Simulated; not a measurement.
**Counterpoise correction, worked out**

The pair of H$_{2}$O (SMILES O, atoms 1–3) and C$_{2}$H$_{4}$O (SMILES CC=O, atoms 4–10), both closed shells, in one local arrangement (a lower one may exist), relaxed at PBE0-D4/def2-TZVP:

```xyz
10
angstrom
O 0.2446 -0.7155 -2.6939
H 0.6894 -0.3420 -3.4564
H 0.0247 0.0401 -2.1279
C -0.2009 0.2269 1.8198
C -0.0593 0.0630 0.3466
O -0.2652 0.9406 -0.4547
H -0.9314 -0.4976 2.1936
H -0.5084 1.2396 2.0753
H 0.7504 -0.0158 2.3037
H 0.2561 -0.9391 -0.0059
```

Program: an electronic-structure code. Basis: def2-TZVPPD. Cores are frozen in the correlated methods.

CCSD(T) total energies in eV:

| system | geometry | basis functions | energy |
| --- | --- | --- | --- |
| pair | pair | all | -6257.09076 |
| H$_{2}$O | as in the pair | all (partner as ghosts) | -2077.34152 |
| C$_{2}$H$_{4}$O | as in the pair | all (partner as ghosts) | -4179.51794 |
| H$_{2}$O | as in the pair | its own | -2077.33247 |
| C$_{2}$H$_{4}$O | as in the pair | its own | -4179.50313 |
| H$_{2}$O | free (PBE0-D4 minimum) | its own | -2077.33570 |
| C$_{2}$H$_{4}$O | free (PBE0-D4 minimum) | its own | -4179.50091 |

(1) Work out the interaction energy with and without the counterpoise correction, the superposition error, and the binding energy from the relaxed fragments.

T1 diagnostic: at most 0.015.

Results:

(1) Without correction: -6257.09076 − (-2077.33247) − (-4179.50313) = -0.25516 eV.
With correction (each fragment in the whole basis): -6257.09076 − (-2077.34152) − (-4179.51794) = -0.23130 eV = -5.33 kcal/mol.
The superposition error is the difference, 0.02386 eV, 9 % of the uncorrected value: each fragment borrows its partner's functions.
Deformation from the free shapes: 0.00323 eV for H$_{2}$O and -0.00222 eV for C$_{2}$H$_{4}$O (a small negative value is possible, since the free shapes are minima of another method).
Binding energy from relaxed fragments: -0.23130 + 0.00323 + (-0.00222) = -0.23029 eV = -5.31 kcal/mol (electronic, without zero-point energy; negative means bound). For comparison, the corrected interaction energy by CCSD(T) at an estimated basis limit (MP2 extrapolated from triple and quadruple zeta, plus CCSD(T) − MP2 in triple zeta) is -0.252 eV; triple zeta with the correction binds less.

For scale, one of the runs: CCSD(T)/def2-TZVPPD, 256 basis functions, launched by `dft run in.yaml --threads 4 --pin off --events-out ev --progress --plain --max-ram 9574MiB`. Hardware: 4 CPU threads of an Arm Neoverse V1, shared host. Wall time 2.2 min; peak host memory 6.1 GiB.
